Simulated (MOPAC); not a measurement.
# C3H4F2 (cis-1,2-difluorocyclopropane) at MNDOD

We compute a geometry optimisation of C3H4F2 (cis-1,2-difluorocyclopropane). 

The results are computed with MOPAC 23.2.5.

4 further runs of the same task are left out: 3 that didn't finish, 1 set aside as unsound or not needed.

**1. The system as given**

The species is C3H4F2 (9 atoms), meant as a singlet with charge 0. As SMILES, `FC1CC1F`. All atoms were displaced at random from a relaxed shape. The run starts from this shape.

Bond lengths: F1–C2 1.392 Å, C2–C3 1.459 Å, C2–C4 1.502 Å, C3–C4 1.488 Å, C4–F5 1.336 Å, C2–H6 1.073 Å, C3–H7 1.095 Å, C3–H8 1.099 Å, C4–H9 1.061 Å. Some angles: F1–C2–C3 116.1°, F1–C2–C4 116.2°, C3–C2–C4 60.3°, C2–C3–C4 61.3°, C2–C4–C3 58.4°, C2–C4–F5 118.0°, C3–C4–F5 115.7°, F1–C2–H6 111.2°, C3–C2–H6 123.6°, C4–C2–H6 121.0°.

**2. A structure relaxation at MNDOD**

Input file mol.mop:

```
MNDOD CYCLES=300 GNORM=0.01 GRADIENTS BONDS DISP THREADS=1 AUX(PRECISION=6)
C3H4F2 optimise
FC1CC1F
F -0.162192 1 1.612564 1 -1.024316 1
C 0.238351 1 0.813880 1 0.043023 1
C 0.561465 1 -0.572453 1 -0.278197 1
C -0.707958 1 -0.281773 1 0.441414 1
F -1.826812 1 -0.434791 1 -0.271699 1
H 0.760678 1 1.389041 1 0.783373 1
H 1.397036 1 -1.059274 1 0.235555 1
H 0.467580 1 -0.878951 1 -1.328892 1
H -0.831481 1 -0.502784 1 1.471631 1
```

Run with:

```
$ mopac mol.mop
```

mol.out:

```text
MOPAC v23.2.5
MNDOD CALCULATION RESULTS
[...]
 *  GNORM      - EXIT WHEN GRADIENT NORM DROPS BELOW 0.010
[...]
           Empirical Formula: C3 H4 F2  =     9 atoms
      MOLECULAR POINT GROUP   :   Cs
[...]
 CYCLE:     1 TIME:   0.000 TIME LEFT:  2.00D  GRAD.:   224.063 HEAT: -65.52901
[...]
 CYCLE:    35 TIME:   0.004 TIME LEFT:  2.00D  GRAD.:     0.038 HEAT: -78.62679
[...]
     SCF FIELD WAS ACHIEVED
[...]
                              SUM =        -78.62679 KCAL/MOL = FINAL HEAT OF FORMATION
          TOTAL ENERGY            =      -1398.81055 EV
          ELECTRONIC ENERGY       =      -3741.18668 EV
          CORE-CORE REPULSION     =       2342.37613 EV
          COSMO AREA              =        103.71 SQUARE ANGSTROMS
          COSMO VOLUME            =         88.31 CUBIC ANGSTROMS
          GRADIENT NORM           =          0.03772          =       0.01257 PER ATOM
          IONIZATION POTENTIAL    =         11.301732 EV
          HOMO LUMO ENERGIES (EV) =        -11.302  1.570
          NO. OF FILLED LEVELS    =         15
          MOLECULAR WEIGHT        =         78.0614         POINT GROUP:  Cs
[...]
                             CARTESIAN COORDINATES
   1    F       -0.092817953     1.695331323    -1.012026416
   2    C        0.218732301     0.866151748    -0.015366471
   3    C        0.590616410    -0.603750526    -0.303502943
   4    C       -0.743558238    -0.297334155     0.409320531
   5    F       -1.906326676    -0.497632439    -0.211676867
   6    H        0.753362924     1.388499302     0.802188564
   7    H        1.397636548    -1.057258330     0.283232161
   8    H        0.592013746    -0.980382738    -1.332406536
   9    H       -0.815186472    -0.508022791     1.494416770
           Empirical Formula: C3 H4 F2  =     9 atoms
      MOLECULAR POINT GROUP   :   Cs
[...]
              NET ATOMIC CHARGES AND DIPOLE CONTRIBUTIONS
  ATOM NO.   TYPE          CHARGE      No. of ELECS.   s-Pop       p-Pop
    1          F          -0.195869        7.1959     1.88121     5.31466
    2          C           0.112132        3.8879     1.20731     2.68056
    3          C          -0.088363        4.0884     1.23689     2.85148
    4          C           0.112123        3.8879     1.20729     2.68058
    5          F          -0.195848        7.1958     1.88119     5.31466
    6          H           0.066049        0.9340     0.93395
    7          H           0.053730        0.9463     0.94627
    8          H           0.069998        0.9300     0.93000
    9          H           0.066048        0.9340     0.93395
 DIPOLE           X         Y         Z       TOTAL
 POINT-CHG.     1.887    -0.887     1.846     2.785
 HYBRID         0.171    -0.080     0.167     0.252
 SUM            2.058    -0.968     2.013     3.037
[...]
 * JOB ENDED NORMALLY *
[...]
```

Run time: 0.1 s. Hardware: 1 thread of Arm Neoverse N1, shared host.

Steps, from the record of the run:

| step | energy from the first frame kept (eV) | largest force (eV/Å) |
| --- | --- | --- |
| 0 | 0.0000 | 6.8779 |
| 2 | -0.3929 | 2.1147 |
| 4 | -0.4913 | 1.5198 |
| 6 | -0.5363 | 0.7237 |
| 8 | -0.5451 | 0.7973 |
| 10 | -0.5617 | 0.2404 |
| 12 | -0.5662 | 0.1124 |
| 14 | -0.5673 | 0.0444 |
| 16 | -0.5677 | 0.0246 |
| 18 | -0.5679 | 0.0219 |
| 20 | -0.5680 | 0.0045 |
| 22 | -0.5680 | 0.0018 |
| 24 | -0.5680 | 0.0013 |
| 26 | -0.5680 | 0.0013 |
| 28 | -0.5680 | 0.0012 |
| 30 | -0.5680 | 0.0011 |
| 32 | -0.5680 | 0.0012 |
| 34 | -0.5680 | 0.0012 |

After the run. Bond lengths: F1–C2 1.333 Å, C2–C3 1.543 Å, C2–C4 1.568 Å, C3–C4 1.543 Å, C4–F5 1.333 Å, C2–H6 1.108 Å, C3–H7 1.096 Å, C3–H8 1.096 Å, C4–H9 1.108 Å. Some angles: F1–C2–C3 120.6°, F1–C2–C4 121.4°, C3–C2–C4 59.5°, C2–C3–C4 61.1°, C2–C4–C3 59.5°, C2–C4–F5 121.4°, C3–C4–F5 120.6°, F1–C2–H6 111.8°, C3–C2–H6 118.1°, C4–C2–H6 116.5°.

**3. Outcome**

Level: MNDOD.

| quantity | value |
| --- | --- |
| total energy at the end | -51.40534 Eh |
| dipole moment | 3.04 D |
| HOMO energy | -11.30 eV |
| LUMO energy | 1.57 eV |
| HOMO–LUMO gap | 12.87 eV |
| heat of formation | -78.6 kcal/mol |

What this shows: At the final geometry: Bond lengths: F1–C2 1.333 Å, C2–C3 1.543 Å, C2–C4 1.568 Å, C3–C4 1.543 Å, C4–F5 1.333 Å, C2–H6 1.108 Å, C3–H7 1.096 Å, C3–H8 1.096 Å, C4–H9 1.108 Å. Some angles: F1–C2–C3 120.6°, F1–C2–C4 121.4°, C3–C2–C4 59.5°, C2–C3–C4 61.1°, C2–C4–C3 59.5°, C2–C4–F5 121.4°, C3–C4–F5 120.6°, F1–C2–H6 111.8°, C3–C2–H6 118.1°, C4–C2–H6 116.5°. The optimisation took 34 steps and changed the energy by -0.568 eV.
